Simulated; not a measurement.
Species: CH₂N (charge 0, doublet). It need not be the lowest isomer of its formula. 
Coordinates optimised at B3LYP-D3(BJ)/def2-TZVP:
```
C
N 1 1.2376
H 1 1.0983 2 121.59
H 1 1.0983 3 116.83 2 -180.00
```
Charge 0, spin multiplicity 2.

Parts of the frozen-core correlation energy in cc-pVDZ (hartree). Frozen orbitals: 2; correlated occupied orbitals by spin: 6 and 5; virtual: 30 and 31. UHF or UKS for open shells. Spin-orbit coupling is left out. Non-relativistic.

```
term                            value
-------------------------  ----------
reference (HF)              -93.44034
MP2 opposite-spin          (withheld)
MP2 same-spin              (withheld)
CCSD correlation           (withheld)
(T)                          -0.00910
CCSDT minus CCSD(T)          -0.00118
CCSDT(Q) minus CCSD(T)       -0.00192
T1 diagnostic                   0.043
largest doubles amplitude       0.134
<S^2> of the reference          0.935
```

Question: Some entries are withheld; supply them.

Answer: 
- MP2 opposite-spin, value: -0.18618
- MP2 same-spin, value: -0.06044
- CCSD correlation, value: -0.28329
